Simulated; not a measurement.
The O1–O2 bond of O2 is stretched (multiplicity 3).


Cores are frozen in the correlated methods.

The values were computed with an electronic-structure code (Gaussian orbitals). Each number belongs to the level named beside it.

FIC-MRCISD+Q on CASSCF(12,8)/cc-pVTZ, total energies (hartree):

| R (Å) | CASSCF | MRCISD | weight c² of the reference |
|---|---|---|---|
| 1.204 | -149.757083 | -150.100882 | 0.93465 |
| 4.817 | -149.611329 | -149.924694 | 0.93651 |

Problem. Add the Davidson correction (E_MRCISD − E_CASSCF)(1 − c²)/c² and give the energy of the second point above the first at the three levels.

Solution. 
Corrections (hartree): -0.024037, -0.021246. Above the first point (kcal/mol):
- R = 4.817 Å: CASSCF 91.5, MRCISD 110.6, with the correction 112.3

The program is a quantum-chemistry and plane-wave code.
